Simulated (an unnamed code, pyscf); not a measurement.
HF + HC≡C–F → F–CH=CH–F (the trans isomer), an addition across a multiple bond or ene-type step on the singlet surface: F–H broken, C–F, C–H formed. Structures and frequencies: ωB97X-D3(BJ)/def2-SVP in PySCF. Wave-function energies: unnamed code, frozen core, RHF or UHF references. In kcal/mol, from the separated reactants.

```
level                   barrier  reaction energy
----------------------  -------  ---------------
ωB97X-D3(BJ)/def2-TZVP    47.98           -42.67
PBE0-D3(BJ)/def2-TZVP     45.04           -43.82
CCSD(T)/cc-pV(D+d)Z       50.65           -38.86
CCSDT(Q)/cc-pV(D+d)Z          ?                ?
CCSD(T)/cc-pV(T+d)Z       52.88           -36.83
CCSD(T)/cc-pV(Q+d)Z           ?           -36.15
```

Task: Complete the blanks.

Result: 
- CCSDT(Q)/cc-pV(D+d)Z, barrier: 50.08
- CCSDT(Q)/cc-pV(D+d)Z, reaction energy: -38.80
- CCSD(T)/cc-pV(Q+d)Z, barrier: 53.30

In cc-pV(D+d)Z, going from CCSD(T) to CCSDT(Q) shifts the barrier by -0.57 and the reaction energy by +0.06 kcal/mol. With the Hartree–Fock energy in the quadruple-zeta basis and the correlation energy extrapolated as X⁻³ from X = 3, 4, CCSD(T) gives 53.14 and -36.14; adding the double-zeta shift gives ΔE‡ = 52.57 and ΔE = -36.07 kcal/mol, without core correlation, relativity or geometry relaxation at these levels. The same reactants have a lower exit, to H₂C=C(F)–F (barrier +38.12 kcal/mol at ωB97M-D3(BJ)/def2-TZVP, against +47.59 kcal/mol here). F–CH=CH–F lies 11.02 kcal/mol over its isomer H₂C=C(F)–F (electronic energy, ωB97M-D3(BJ)/def2-TZVP). One saddle was located; it need not be the lowest between these sides.
